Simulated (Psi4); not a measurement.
**BH2Cl (SMILES BCl): CCSD(T)/def2-TZVP (ints tolerance 1e-06, sweep point 3)**

What is the vertical ionisation energy of BH2Cl at CCSD(T)/def2-TZVP (ints tolerance 1e-06, sweep point 3)? Input form: a Python script.

Program for the calculation: Psi4 1.11.

4 further runs of the same task are left out: 2 that didn't finish, 2 set aside as unsound or not needed.

### Step 1. The system as given

BH2Cl: 4 atoms, total charge 0, spin state singlet. SMILES: `BCl`. Geometry: relaxed at PBE0-D4/def2-TZVP.

Bond lengths: B1–Cl2 1.733 Å, B1–H3 1.190 Å, B1–H4 1.190 Å. Angles: Cl2–B1–H3 118.1°, Cl2–B1–H4 118.1°, H3–B1–H4 123.7°.

### Step 2. A single-point energy at CCSD(T)/def2-TZVP (ints tolerance 1e-06, sweep point 3)

run.py reads:

```python
import psi4

psi4.set_memory(1600000000)
psi4.set_num_threads(1)
psi4.core.set_output_file('psi4.out', False)

m = psi4.geometry("""
0 1
B     -0.22053104     0.04100706    -0.14229638
Cl     2.57947616    -0.74700874     1.36287048
H     -2.09041504    -1.05730177     0.45429016
H     -0.16365028     1.64935296    -1.71322570
units au
symmetry c1
""")

options = {'basis': 'def2-TZVP', 'puream': True, 'scf_type': 'direct', 'num_frozen_docc': 6, 'ints_tolerance': 1e-06, 'maxiter': 60}
psi4.set_options(options)

result, w = psi4.energy('ccsd(t)', return_wfn=True)
print('E =', round(result, 9))
```

Run with:

```sh
$ python run.py
```

psi4.out:

```text
[...]
  Running in c1 symmetry.
[...]
  Nuclear repulsion =   37.783015980830257
[...]
  Multiplicity = 1
[...]
  Nalpha       = 12
  Nbeta        = 12
[...]
    Number of basis functions: 80
[...]
   @DF-RHF iter   1:  -485.37725807663082   -5.40882e-01   1.96861e-03 DIIS/ADIIS
[...]
   @RHF iter  15:  -485.39000822191474   -4.37694e-12   7.27596e-09 DIIS
[...]
    Orbital Energies [Eh]
    ---------------------
    Doubly Occupied:
       1A   -104.836739     2A    -10.566913     3A     -8.033611
       4A     -8.032758     5A     -8.032370     6A     -7.663904
       7A     -1.118525     8A     -0.706906     9A     -0.566365
      10A     -0.543270    11A     -0.488173    12A     -0.439372
[...]
  @RHF Final Energy:  -485.39000822191474
   => Energetics <=
    Nuclear Repulsion Energy =             37.7830159808302568
    One-Electron Energy =                -744.2882365630633785
    Two-Electron Energy =                 221.1152123603184236
    Total Energy =                       -485.3900082219147407
[...]
 Multipole Moments:
 ------------------------------------------------------------------------------------
     Multipole            Electronic (a.u.)      Nuclear  (a.u.)        Total (a.u.)
 ------------------------------------------------------------------------------------
 L = 1.  Multiply by 2.5417464519 to convert [e a0] to [Debye]
 Dipole X            :          1.9659812           -2.2620037           -0.2960225
 Dipole Y            :         -0.5531487            0.6365030            0.0833543
 Dipole Z            :          1.0566544           -1.2158337           -0.1591793
 Magnitude           :                                                    0.3462879
[...]
      * MP2 total energy                      = -485.676155622265242
[...]
      * CCSD total energy                     = -485.708138017646036
[...]
      * CCSD(T) total energy                  = -485.720318650213699
```

Standard output:

```text
E = -485.72031865
```

Run time: 9.9 s. Hardware: 1 thread of Intel Xeon 6975P-C (Granite Rapids), shared host; peak memory 0.53 GiB.

### Step 3. The doublet cation, same level

calc.py reads:

```python
import psi4

psi4.set_memory('1600 MB')
psi4.set_num_threads(1)
psi4.core.set_output_file('psi4.out', False)

m = psi4.geometry("""
1 2
B     -0.22053104     0.04100706    -0.14229638
Cl     2.57947616    -0.74700874     1.36287048
H     -2.09041504    -1.05730177     0.45429016
H     -0.16365028     1.64935296    -1.71322570
units bohr
symmetry c1
""")

psi4.set_options({
    'basis': 'def2-TZVP',
    'reference': 'uhf',
    'puream': True,
    'scf_type': 'direct',
    'num_frozen_docc': 6,
    'ints_tolerance': 1e-06,
    'maxiter': 150,
})

e = psi4.energy("ccsd(t)")
print(f'total energy {e:.8f} hartree = {e * 27.211386:.5f} eV')
```

Run with:

```sh
$ python calc.py
```

psi4.out:

```text
[...]
  Running in c1 symmetry.
[...]
  Nuclear repulsion =   37.783015980830257
[...]
  Multiplicity = 2
[...]
  Nalpha       = 12
  Nbeta        = 11
[...]
    Number of basis functions: 80
[...]
   @DF-UHF iter   1:  -484.93950907231783   -1.03133e-01   2.52985e-03 ADIIS/DIIS
[...]
   @UHF iter  21:  -484.99684890368587   -5.62750e-12   9.63282e-09 DIIS
[...]
   @S^2 Observed:                7.652324279E-01
[...]
    Orbital Energies [Eh]
    ---------------------
    Alpha Occupied:
       1A   -105.242481     2A    -10.966665     3A     -8.451432
       4A     -8.428664     5A     -8.427971     6A     -7.931908
       7A     -1.509603     8A     -1.006830     9A     -0.926890
      10A     -0.846099    11A     -0.839963    12A     -0.769887
    Alpha Virtual:
      13A     -0.171423    14A     -0.063885    15A     -0.041627
      16A     -0.011901    17A      0.008969    18A      0.039184
      19A      0.059680    20A      0.065596    21A      0.161983
      22A      0.172809    23A      0.184745    24A      0.239616
      25A      0.239688    26A      0.290776    27A      0.368788
[...]
  @UHF Final Energy:  -484.99684890368587
   => Energetics <=
    Nuclear Repulsion Energy =             37.7830159808302568
    One-Electron Energy =                -736.0404252199605253
    Two-Electron Energy =                 213.2605603354444099
    Total Energy =                       -484.9968489036858728
  UHF NO Occupations:
  HONO-2 :   10  A 1.9977598
  HONO-1 :   11  A 1.9957299
[...]
 Multipole Moments:
 ------------------------------------------------------------------------------------
     Multipole            Electronic (a.u.)      Nuclear  (a.u.)        Total (a.u.)
 ------------------------------------------------------------------------------------
 L = 1.  Multiply by 2.5417464519 to convert [e a0] to [Debye]
 Dipole X            :          1.7983298           -2.2620037           -0.4636739
 Dipole Y            :         -0.5060157            0.6365030            0.1304873
 Dipole Z            :          0.9665832           -1.2158337           -0.2492504
 Magnitude           :                                                    0.5423524
[...]
      * MP2 total energy                      = -485.244960126248372
[...]
      * CCSD total energy                     = -485.286803756146583
[...]
      * CCSD(T) total energy                     = -485.298595352557356
```

Standard output:

```text
total energy -485.29859535 hartree = -13205.64740 eV
```

Run time: 21 s. Hardware: 1 thread of Intel Xeon 6975P-C (Granite Rapids), shared host; peak memory 0.55 GiB.

### Step 4. What came out

At CCSD(T)/def2-TZVP (ints tolerance 1e-06, sweep point 3), 6 core orbitals frozen:

| quantity | value |
| --- | --- |
| singlet BH2Cl: total energy | -485.72032 Eh |
| singlet BH2Cl: HOMO energy (Hartree–Fock orbitals) | -11.96 eV |
| singlet BH2Cl: LUMO energy (Hartree–Fock orbitals) | 1.71 eV |
| singlet BH2Cl: HOMO–LUMO gap (Hartree–Fock orbitals) | 13.67 eV |
| singlet BH2Cl: correlation energy (6 core orbitals frozen) | -330.3 mEh |
| singlet BH2Cl: (T) correction | -12.18 mEh |
| singlet BH2Cl: T1 diagnostic | 0.012 |
| doublet cation: total energy | -485.29860 Eh |
| doublet cation: HOMO energy (Hartree–Fock orbitals) (highest over α and β) | -20.95 eV |
| doublet cation: LUMO energy (Hartree–Fock orbitals) (lowest over α and β) | -9.41 eV |
| doublet cation: correlation energy (6 core orbitals frozen) | -301.7 mEh |
| doublet cation: (T) correction | -11.79 mEh |
| doublet cation: ⟨S²⟩ of the reference determinant | 0.765 |
| doublet cation: T1 diagnostic | 0.062 |
| vertical ionisation energy (to the doublet cation) | 11.476 eV |

The vertical ionisation energy comes to 11.48 eV (265 kcal/mol). The triples (singlet BH2Cl) make up 3.7 % of the correlation energy. The T1 diagnostic (doublet cation) of 0.062 is above the customary mark for such species, so a single reference may not serve. The triples (doublet cation) make up 3.9 % of the correlation energy.
